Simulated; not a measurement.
# C₄H₆ClN: an energy map over angle C2–N3–C4 and change of the bonds N3–C2, N3–C4, all alike

Aim: map the energy of C4H6ClN, SMILES CC=NC=CCl over two coordinates, and find its wells, ridges and stiffness.

Program: an electronic-structure code. Level of theory: RKS PBE-D4/def2-SVP. These are calculated values, not measurements.

### 1 The starting structure

SMILES `CC=NC=CCl`, 12 atoms, charge 0, spin multiplicity 1.

Atoms are counted from 1 here; the program's logs count them from 0.

Bond lengths: C1–C2 1.504 Å, C1–H7 1.112 Å, C1–H8 1.106 Å, C1–H9 1.111 Å, C2–N3 1.292 Å, C2–H10 1.111 Å, N3–C4 1.385 Å, C4–C5 1.356 Å, C4–H11 1.110 Å, C5–Cl6 1.726 Å, C5–H12 1.101 Å. Angles: C2–C1–H7 109.8°, C2–C1–H8 114.2°, C2–C1–H9 109.9°, H7–C1–H8 108.2°, H7–C1–H9 105.9°, H8–C1–H9 108.4°, C1–C2–N3 129.8°, C1–C2–H10 114.9°, N3–C2–H10 115.3°, C2–N3–C4 122.2°, N3–C4–C5 118.6°, N3–C4–H11 122.7°, C5–C4–H11 118.7°, C4–C5–Cl6 122.9°, C4–C5–H12 121.5°, Cl6–C5–H12 115.6°.

Coordinates:

```csv
atom,x (Å),y (Å),z (Å)
C1,0.7134,-1.0866,1.4268
C2,1.2839,-0.1250,0.4206
N3,0.6893,0.5544,-0.5032
C4,-0.6787,0.4844,-0.7072
C5,-1.2240,1.2222,-1.7064
Cl6,-2.9129,1.2172,-2.0613
H7,1.1543,-2.0958,1.2763
H8,-0.3876,-1.1810,1.3902
H9,1.0053,-0.7779,2.4532
H10,2.3845,0.0167,0.4814
H11,-1.3453,-0.1509,-0.0882
H12,-0.6052,1.8673,-2.3482
```

This geometry comes from a loose relaxation at PBE in a small basis, which is not shown.

### 3 The grid

- angle C2–N3–C4: 11 values from 77.2 to 167.2 °
- change of the bonds N3–C2, N3–C4, all alike: 11 values from −0.147 to 0.227 Å

Nothing else is relaxed (all other coordinates rigid). Energies count from the relaxed molecule at the same level. Points are written as (first, second).

(The set-up runs are not shown.)

### 4 Grid point (158.2°, 0.227 Å)

Contents of input.yaml:

```yaml
crystal:
  periodic: [false, false, false]
  atoms:
    - { symbol: C, position_ang: [1.650184, -1.013333, 1.524885] }
    - { symbol: C, position_ang: [1.767162, -0.034801, 0.388914] }
    - { symbol: "N", position_ang: [0.690195, 0.544568, -0.511495] }
    - { symbol: C, position_ang: [-0.78592, 0.798659, -1.106484] }
    - { symbol: C, position_ang: [-0.925014, 1.656275, -2.148214] }
    - { symbol: Cl, position_ang: [-2.45073, 2.011714, -2.872536] }
    - { symbol: H, position_ang: [2.280239, -1.905698, 1.32062] }
    - { symbol: H, position_ang: [0.617901, -1.354842, 1.724906] }
    - { symbol: H, position_ang: [2.05529, -0.560972, 2.455637] }
    - { symbol: H, position_ang: [2.80086, 0.315674, 0.179777] }
    - { symbol: H, position_ang: [-1.690859, 0.301733, -0.699805] }
    - { symbol: H, position_ang: [-0.058482, 2.173619, -2.587421] }
basis:
  gaussian: { orbitals: def2-SVP }
hamiltonian:
  xc: pbe
  dispersion: d4
output:
  forces: true
```

The run is started by

```bash
> dft run input.yaml --threads 1 --pin off --max-ram 2560MiB --backend cpu --events-out ev --progress --plain --runs-dir out
```

The session goes on with these runs: all other points of the grid.

**Question.** What will these runs give? Wanted: lowest point; largest force on an atom.

**Answer**, as computed:

```
                                            quantity                                                                          value
                                        lowest point                                                 (122.2°, 0.003 Å), 0.05 kJ/mol
highest computed point (blank points may lie higher)                                 (77.2°, 0.078 Å), 1061 kJ/mol above the lowest
                     largest force on an atom (eV/Å)  0.2 at (122.2°, 0.003 Å) to 19.1 at (77.2°, 0.078 Å); 0.2 at the lowest point
                             time for the whole task                                                14 min on 1 thread, shared host
```

What this shows: The lowest computed point is at (122.2°, 0.003 Å), 0.05 kJ/mol from the relaxed molecule at the same level. The grid is coarse, so the true minimum lies between grid points and may sit elsewhere than the lowest one. The highest computed point, (77.2°, 0.078 Å), lies 1061 kJ/mol above the lowest.

Hardware used for the timed run behind this: one thread of Arm Neoverse V1. The machine was shared, and the program was a development build.
